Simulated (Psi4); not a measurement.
# BF2 (SMILES F[B]F): UB3LYP/6-31G(d) (spherical functions)

Aim: the vertical ionisation energy of BF2 at UB3LYP/6-31G* (spherical functions), from 2 runs. 

Program for the calculation: Psi4 1.11.

### 1 The system as given

BF2 has 3 atoms, charge 0, and is taken as a doublet. As SMILES, `F[B]F`. Geometry: relaxed at PBE0-D4/def2-TZVP.

Bond lengths: F1–B2 1.306 Å, B2–F3 1.306 Å. Angles: F1–B2–F3 121.1°.

### 2 A single-point energy at UB3LYP/6-31G(d) (spherical functions)

Contents of input.in:

```
memory 1600 MB

molecule {
  0 2
  F      0.513100    -1.044300     0.160000
  B      0.279000     0.240500     0.181300
  F     -0.802900     0.738900    -0.354600
  symmetry c1
}

set {
  basis                6-31G*
  reference            uks
  puream               true
  e_convergence        1e-09
  d_convergence        1e-08
  scf_type             pk
  dft_radial_points    99
  dft_spherical_points 590
  maxiter              200
}

result, w = energy('b3lyp', return_wfn=True)
oeprop(w, 'MULLIKEN_CHARGES', 'LOWDIN_CHARGES', 'DIPOLE', title='B3LYP')
```

Started as:

```bash
$ psi4 -n 1 input.in input.out
```

input.out, cut to the lines that bear on the results:

```text
[...]
  Running in c1 symmetry.
[...]
  Nuclear repulsion =   55.302284297814481
[...]
  Multiplicity = 2
[...]
  Nalpha       = 12
  Nbeta        = 11
[...]
    Number of basis functions: 42
[...]
   @UKS iter   2:  -224.44188587544619    6.52087e-02   1.46534e-02 ADIIS/DIIS
[...]
   @UKS iter  10:  -224.55860166502458   -1.45519e-11   1.12980e-08 DIIS
[...]
   @S^2 Expected:                7.500000000E-01
[...]
 Multipole Moments:
 ------------------------------------------------------------------------------------
     Multipole            Electronic (a.u.)      Nuclear  (a.u.)        Total (a.u.)
 ------------------------------------------------------------------------------------
 L = 1.  Multiply by 2.5417464519 to convert [e a0] to [Debye]
 Dipole X            :          0.2309840           -0.1595680            0.0714160
 Dipole Y            :          0.1804426           -0.1247259            0.0557167
 Dipole Z            :          0.0000000            0.0000000            0.0000000
 Magnitude           :                                                    0.0905792
[...]
  Mulliken Charges: (a.u.)
   Center  Symbol    Alpha    Beta     Spin     Total
       1     F     4.62131  4.58745  0.03386 -0.20875
       2     B     2.75735  1.82508  0.93227  0.41756
       3     F     4.62134  4.58747  0.03387 -0.20881
   Total alpha = 12.00000, Total beta = 11.00000, Total charge =  0.00000
  Lowdin Charges: (a.u.)
   Center  Symbol    Alpha    Beta     Spin     Total
       1     F     4.51215  4.45191  0.06025  0.03594
       2     B     2.97566  2.09616  0.87950 -0.07183
       3     F     4.51218  4.45193  0.06025  0.03588
[...]
```

Run time: 6.3 s. Hardware: 1 thread of Intel Xeon Platinum 8375C at 2.90GHz (Ice Lake), shared host; peak memory 0.4 GiB.

### 3 The singlet cation: energy and gradient at B3LYP/6-31G(d) (spherical functions)

Contents of run.py:

```python
import numpy as np
from ase.calculators.psi4 import Psi4
from ase import Atoms

atoms = Atoms(['F', 'B', 'F'], positions=[
    [0.513100, -1.044300, 0.160000],
    [0.279000, 0.240500, 0.181300],
    [-0.802900, 0.738900, -0.354600],
])
calc = Psi4(atoms=atoms, method='b3lyp', basis='6-31G*', memory='1600MB', num_threads=1, charge=1, multiplicity=1, label='psi4-calc')
calc.psi4.set_options({'puream': True, 'e_convergence': 1e-09, 'd_convergence': 1e-08, 'scf_type': 'pk', 'dft_radial_points': 99, 'dft_spherical_points': 590})
atoms.calc = calc

forces = atoms.get_forces()
print(f'energy: {atoms.get_potential_energy():.6f} eV')
print('forces / eV A^-1')
print(np.round(forces, 5))
```

Started as:

```bash
$ python run.py
```

psi4-calc.dat, cut to the lines that bear on the results:

```text
[...]
  Running in c1 symmetry.
[...]
  Nuclear repulsion =   55.302284297814481
[...]
  Multiplicity = 1
[...]
  Nalpha       = 11
  Nbeta        = 11
[...]
    Number of basis functions: 42
[...]
   @RKS iter   1:  -224.10793101414637    5.24944e-02   1.03403e-02 ADIIS/DIIS
[...]
   @RKS iter   9:  -224.18771915693623   -5.66445e-11   2.47718e-08 DIIS
[...]
  @RKS Final Energy:  -224.18771915693645
[...]
  -Total Gradient:
     Atom            X                  Y                   Z
    ------   -----------------  -----------------  -----------------
       1       -0.030152831746    -0.061390454038    -0.023714976852
       2        0.089627229707     0.083096721423     0.058901145418
       3       -0.059464960964    -0.021697507606    -0.035179965557
[...]
```

On the terminal:

```text
energy: -6100.458568 eV
forces / eV A^-1
[[ 1.55052  3.15682  1.21947]
 [-4.60882 -4.27301 -3.02882]
 [ 3.05781  1.11573  1.80903]]
```

Run time: 5.1 s. Hardware: 1 thread of Intel Xeon Platinum 8375C at 2.90GHz (Ice Lake), shared host; peak memory 0.42 GiB.

### 4 Outcome

Level: UB3LYP/6-31G* (spherical functions).

| quantity | value |
| --- | --- |
| doublet BF2: total energy | -224.55860 Eh |
| doublet BF2: dipole moment | 0.23 D |
| doublet BF2: HOMO energy (highest over α and β) | -6.39 eV |
| doublet BF2: LUMO energy (lowest over α and β) | -1.96 eV |
| doublet BF2: ⟨S²⟩ | 0.751 |
| singlet cation: total energy | -224.18772 Eh |
| singlet cation: HOMO energy | -20.73 eV |
| singlet cation: LUMO energy | -13.48 eV |
| singlet cation: HOMO–LUMO gap | 7.25 eV |
| singlet cation: largest force on an atom | 6.977 eV/Å |
| vertical ionisation energy (to the singlet cation) | 10.092 eV |

**Reading.** The vertical ionisation energy comes to 10.09 eV (233 kcal/mol). −ε(HOMO) before ionisation, 6.39 eV, is 3.70 eV below this ionisation energy.
